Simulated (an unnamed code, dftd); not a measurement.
Species: C2H4O, charge 0, singlet. C2H4O (SMILES O1CC1).
B3LYP-D3(BJ)/def2-TZVP minimum from the unnamed code:
```xyz
7

C      0.0073     0.7297    -0.3755
O     -0.0062     0.0039     0.8540
C     -0.0019    -0.7330    -0.3689
H      0.9306     1.2587    -0.5903
H     -0.9061     1.2702    -0.6037
H     -0.9220    -1.2641    -0.5924
H      0.9147    -1.2756    -0.5789
```

Property: enthalpy of formation at 298 K (by atomisation, with harmonic B3LYP-D3(BJ) thermal terms and the atoms' measured values of the G2/97 table; no spin-orbit terms), in kcal/mol. Open shells are spin-unrestricted; no spin-orbit coupling. Cores are frozen in correlated methods. Rows without X2C or -DK are non-relativistic. CBS(X,Y): correlation extrapolated as X^-3, Hartree-Fock from the larger set (Q,5: extrapolated as (X+1)exp(-9√X)). A bracket is a step between two methods taken in the basis named. Functionals run without relativity, which enters their misses. Double hybrids freeze cores in their MP2 part. 'core' is core correlation in cc-pwCVTZ, 'X2C' scalar relativity in cc-pVTZ-DK, both at CCSD(T). Where a partner has so few electrons that a lower coupled-cluster level is exact, that level stands in.

Measured: -12.6 kcal/mol, -52.7 kJ/mol (Active Thermochemical Tables 1.112 (ions: stationary electron), as tabulated in the package chemicals); atomic spin-orbit terms, which the calculations lack, would raise the computed values.

```tsv
level	program	enthalpy of formation at 298 K (kcal/mol)	error against that value
HF/cc-pVDZ	unnamed code	189.8	202.4
HF/cc-pVTZ	unnamed code	179.3	191.9
r2SCANh-D4/def2-TZVPD	unnamed code + dftd4	-9.2	3.4
CAM-B3LYP-D3(BJ)/def2-TZVPD	unnamed code + dftd3	-14.1	-1.5
B2PLYP-D3(BJ)/def2-TZVPD	unnamed code + dftd3	-5.6	7.0
B2GP-PLYP-D3(BJ)/def2-TZVPD	unnamed code + dftd3	-3.0	9.6
MP2/cc-pVDZ	unnamed code	28.9	41.5
CCSD/cc-pVTZ	unnamed code	16.1	28.7
CCSD(T)/cc-pVDZ	unnamed code	40.3	52.9
CCSD(T)/CBS(cc-pVTZ,cc-pVQZ)	unnamed code	-10.9	1.7
CCSD(T)/CBS(cc-pVTZ,cc-pVQZ) + core + X2C	unnamed code	-12.8	-0.2
CCSDT(Q)/cc-pVDZ	unnamed code	39.7	52.3
CCSD(T)/CBS(cc-pVQZ,cc-pV5Z) + [CCSDT(Q) - CCSD(T)]/cc-pVDZ + core + X2C	unnamed code	-13.4	-0.8
```
